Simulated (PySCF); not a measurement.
Write Cartesian coordinates for `CC(C)(N)C` as optimised with GFN2-xTB.

```
atom  x, y, z in Å
C1    -0.8334   -1.0971   -0.4791
C2     0.0032    0.0441    0.1239
C3    -0.3482    1.3625   -0.5688
C4     1.4935   -0.2545   -0.0529
N5    -0.2431    0.2193    1.5522
H6    -1.8965   -0.9045   -0.3392
H7    -0.6397   -1.1928   -1.5444
H8    -0.5889   -2.0440    0.0003
H9    -1.4124    1.5685   -0.4766
H10    0.2014    2.1759   -0.1036
H11   -0.0931    1.3192   -1.6242
H12    1.7505   -0.3053   -1.1073
H13    1.7513   -1.2033    0.4136
H14    2.0795    0.5306    0.4165
H15   -1.2236    0.4185    1.7202
H16   -0.0082   -0.6280    2.0581
```

Any rigid rotation of these coordinates is as good. Atoms count from 1 in this order. Of the pairs four or more bonds apart, H13···H16 is among the closest relative to their van der Waals radii: 2.48 Å, 103 % of the sum of Bondi's values. N5 (primary amine nitrogen) is pyramidal (angles 110.4°, 110.4° and 107.8°, sum 328.6°, 0.38 Å off the plane of its three neighbours).

Bonds between heavy atoms (Å): C1–C2 1.538, C2–C3 1.530, C2–C4 1.530, C2–N5 1.460.

Structure optimised with GFN2-xTB, isolated species.

Point group: Cs (tolerance 0.08 Å). No frequency check.

All values are computed, not measured.

The TDDFT B3LYP/def2-SVPD run behind this (16 atoms in its input) needed 39 s of wall time on one thread (processor not recorded).
